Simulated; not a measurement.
Input (SVWN5/def2-TZVPD):

Input:
```yaml
crystal:
  periodic: [false, false, false]
  atoms:
    - {symbol: C, position_ang: [0.00294306, 1.39046446, 0.00403829]}
    - {symbol: C, position_ang: [1.20564233, 0.69266801, 0.00734657]}
    - {symbol: C, position_ang: [1.20269927, -0.69779645, 0.00330827]}
    - {symbol: C, position_ang: [-0.00294306, -1.39046446, -0.00403829]}
    - {symbol: C, position_ang: [-1.20564233, -0.69266801, -0.00734657]}
    - {symbol: C, position_ang: [-1.20269927, 0.69779645, -0.00330827]}
    - {symbol: H, position_ang: [0.00523441, 2.47302785, 0.00718236]}
    - {symbol: H, position_ang: [2.14431017, 1.23195330, 0.01306633]}
    - {symbol: H, position_ang: [2.13907575, -1.24107455, 0.00588397]}
    - {symbol: H, position_ang: [-0.00523441, -2.47302785, -0.00718236]}
    - {symbol: H, position_ang: [-2.14431017, -1.23195330, -0.01306633]}
    - {symbol: H, position_ang: [-2.13907575, 1.24107455, -0.00588397]}
basis:
  gaussian:
    orbitals: def2-TZVPD
hamiltonian:
  xc: {name: SVWN5}
total_charge: 1
magnetization: {spin_polarized: true, initial_magnetization: 1}
```

End of the output:

```
integrals: 0.20 GiB planned
1350 factors; their error is unknown
mean field: 2.07 GiB planned
mean field evaluation 1: about -6235.3265 eV, gradient 6.1e1 eV
mean field evaluation 2: about -6214.0426 eV, gradient 9.0e1 eV
mean field evaluation 4: about -6252.0670 eV, gradient 2.0e1 eV
mean field evaluation 8: about -6253.8243 eV, gradient 6.5e0 eV
mean field evaluation 16: about -6253.9346 eV, gradient 2.8e0 eV
mean field evaluation 32: about -6253.9749 eV, gradient 2.9e-6 eV
mean field evaluation 64: about -6252.2343 eV, gradient 5.0e-5 eV
mean field evaluation 96: about -6252.3971 eV, gradient 1.2e0 eV
mean field evaluation 128: about -6253.9327 eV, gradient 2.4e0 eV
mean field -6253.97485561 eV, -229.8293368474 hartree, gradient 2.9e-6 eV, S^2 0.753035; 11 other end points of the search recorded, 0 dependent functions left out
reference -6253.97489385 eV, -229.8293382524 hartree; 21, 20 occupied and 255, 256 virtual orbitals, 1350 factors
Total energy: -6253.97489385 eV, -229.8293382524 hartree
```

This state (charge 1, doublet) is run at the relaxed geometry of the species with charge 0 and multiplicity 1.
